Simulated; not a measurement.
System: C, charge 0, triplet.

Total energies in hartree. Open shells are spin-unrestricted; no spin-orbit coupling. Correlated methods leave the cores frozen. No relativity. Full CI freezes restricted core orbitals, also for open shells.

| species | HF/aug-cc-pVTZ | CCSD(T)/aug-cc-pVTZ | HF/aug-cc-pVQZ | CCSD(T)/aug-cc-pVQZ | FCI/aug-cc-pVQZ |
|---|---|---|---|---|---|
| 1: C (triplet) | -37.69181 | -37.78183 | -37.69335 | -37.78687 | -37.78728 |
| 2: C+ (doublet) | -37.29496 | -37.37081 | -37.29649 | -37.37501 | -37.37523 |

Problem. Work out the first ionisation energy (C+ (doublet) against C (triplet)) in eV: take Hartree-Fock from aug-cc-pVQZ, extrapolate the CCSD(T) correlation energy as X^-3 (X = 3, 4), and add FCI - CCSD(T) in aug-cc-pVQZ. 1 hartree = 27.211 eV.

Solution. 
Species 1: correlation (64·(-0.09352) - 27·(-0.09002))/37 = -0.09607; step -0.00041; E1 = -37.69335 + (-0.09607) + (-0.00041) = -37.78983
Species 2: correlation (64·(-0.07852) - 27·(-0.07585))/37 = -0.08047; step -0.00022; E2 = -37.29649 + (-0.08047) + (-0.00022) = -37.37718
-1·E1 +1·E2 = 0.41265 hartree = 11.23 eV. Measured: 11.26 eV (NIST values in pymatgen's periodic table), between the lowest fine-structure levels. The composite differs from it by -0.03 eV; core, relativistic and spin-orbit terms are not in it.
